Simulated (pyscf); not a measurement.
`[OH][Si][OH]` [singlet] + `[NH3]` -> `[O]=[SiH][OH]` + `[NH3]` (concerted two-bond exchange; singlet surface; H–O, H–N broken, H–Si, H–N formed). Single points on ωB97X-D3(BJ)/def2-SVP structures (PySCF, gas phase). MP2 and CC: frozen core, UHF for open shells. ΔMP2 is the change of the MP2 total energy from the triple- to the quadruple-zeta basis. Energies in kcal/mol from the separated reactants.

```json
[
 {"level": "ωB97X-D3(BJ)/def2-TZVP", "barrier": "___", "reaction energy": "+6.8"},
 {"level": "PBE/def2-TZVP", "barrier": "22.0", "reaction energy": "+6.6"},
 {"level": "B3LYP-D3(BJ)/def2-TZVP", "barrier": "27.8", "reaction energy": "+7.2"},
 {"level": "HF/def2-TZVP", "barrier": "49.8", "reaction energy": "+9.9"},
 {"level": "CCSD/def2-TZVPP", "barrier": "37.4", "reaction energy": "+9.3"},
 {"level": "CCSD(T)/def2-TZVPP", "barrier": "33.5", "reaction energy": "+8.2"},
 {"level": "CCSD(T)/def2-TZVPP + ΔMP2(QZVPP)", "barrier": "___", "reaction energy": "___"}
]
```

Q: Fill in the missing entries.

A: 
- ωB97X-D3(BJ)/def2-TZVP, barrier: 30.1
- CCSD(T)/def2-TZVPP + ΔMP2(QZVPP), barrier: 33.1
- CCSD(T)/def2-TZVPP + ΔMP2(QZVPP), reaction energy: +8.1

Of the functionals in the table, ωB97X-D3(BJ) is closest to CCSD(T)/def2-TZVPP + ΔMP2(QZVPP) in the barrier (3.0 kcal/mol apart) and PBE least close (11.1 kcal/mol); that level has limits of its own. On the reactant side the descent ends in a bound adduct, 9.8 kcal/mol under the separated species and 39.9 kcal/mol under the saddle at ωB97X-D3(BJ)/def2-TZVP. On the product side the descent ends in a complex, 5.4 kcal/mol under the separated species and 28.6 kcal/mol under the saddle at ωB97X-D3(BJ)/def2-TZVP. The products may also form a dative adduct at O=SiH–OH; it and routes through it were not searched. The same reactants have a lower exit, to H₂O + H₂N–Si:–OH [singlet] (barrier +16.7 kcal/mol at ωB97M-D3(BJ)/def2-TZVP, against +32.4 kcal/mol here). This is the saddle that the search found; another between the same sides may lie lower. The CCSD(T) − MP2 part came from the unnamed code, without density fitting, on the same reference.
